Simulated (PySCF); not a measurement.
Computed data (PySCF): σ from GIAO-PBE0/pcSseg-1, GFN2-xTB structure. Single conformer, in vacuum, non-relativistic, fast rotation and ring inversion assumed for equivalent nuclei.

Chemical shifts δ = σref − σ; ¹H (σref 31.72) and ¹³C (σref 186.93) against TMS, all at this level. Shifts are as computed. Against solution values, carbons near 30 ppm lie about +3 ppm off and those near 130 ppm about +5 ppm. Of 1211 compounds with measured shifts, 218 miss one by over three times the rms of a fit or turn the order of signals round; such compounds aren't used in these exercises.

(1) Order these molecules by the shift of their most deshielded carbon, lowest δ first.
A. CC(C)=C=PC(F)(F)F
B. CC(C)(C)[SiH2]N([SiH3])[SiH3]
C. C=CC
D. CC(C)/C=C(/C(=O)F)C(F)(F)F

(2) Order these molecules by the shift of their most deshielded carbon-bound hydrogen, lowest δ first.
A. CC(C)=C=PC(F)(F)F
B. CC(C)/C=C(/C(=O)F)C(F)(F)F
C. C=CC
D. CC(C)(C)[SiH2]N([SiH3])[SiH3]

(3) How many ¹³C and ¹H signals does each give (equivalence by symmetry and fast rotation, but not about amide C–N or C=N bonds)? `CC(C)/C=C(/C(=O)F)C(F)(F)F`, `CC(C)(C)[SiH2]N([SiH3])[SiH3]`, `CC(C)=C=PC(F)(F)F`, `C=CC`

Results:

(1) B (27.5 ppm, methyl carbon), C (142.9 ppm, alkene CH), D (175.6 ppm, β carbon of a C=C–C=O unit), A (270.9 ppm, cumulene carbon).

(2) D (0.99 ppm, hydrogen on a methyl carbon), A (2.09 ppm, hydrogen on an allylic methyl carbon), C (6.16 ppm, hydrogen on an alkene CH), B (7.53 ppm, hydrogen on a β carbon of a C=C–C=O unit).

(3) CC(C)/C=C(/C(=O)F)C(F)(F)F: 6 C, 3 H; CC(C)(C)[SiH2]N([SiH3])[SiH3]: 2 C, 3 H; CC(C)=C=PC(F)(F)F: 4 C, 1 H; C=CC: 3 C, 4 H.

Time and hardware: 4 timed runs behind this (PBE0/pcSseg-1 NMR shielding; inputs of 9 to 25 atoms) needed 4 s to 2.9 min of wall time each, on one thread of Arm Neoverse V2 or Intel Xeon Platinum 8259CL (where recorded). Some hosts were shared, so the times are rough.
